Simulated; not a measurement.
Results of r²SCAN0 (PAW) for rock-salt SrS.

Settings: plane-wave cutoff 520 eV, 8×8×8 k mesh, Fermi–Dirac smearing 0.01 eV, scalar-relativistic PAW data made under PBE.

The cell is scaled about its equilibrium volume:

| V (Å³/atom) | P (GPa) | direct gap at Γ (eV) | smallest gap on the k mesh (eV) |
|---|---|---|---|
| 26.065 | 3.07 | 6.079 | 4.292 |
| 26.724 | 1.49 | 5.919 | 4.348 |
| 27.436 | -0.01 | 5.756 | 4.403 |
| 28.122 | -1.27 | 5.606 | 4.450 |
| 28.808 | -2.37 | 5.463 | 4.492 |

The fundamental gap (4.40 eV at the equilibrium volume, on the SCF mesh) lies elsewhere than Γ–Γ.

Spin–orbit coupling is not included.
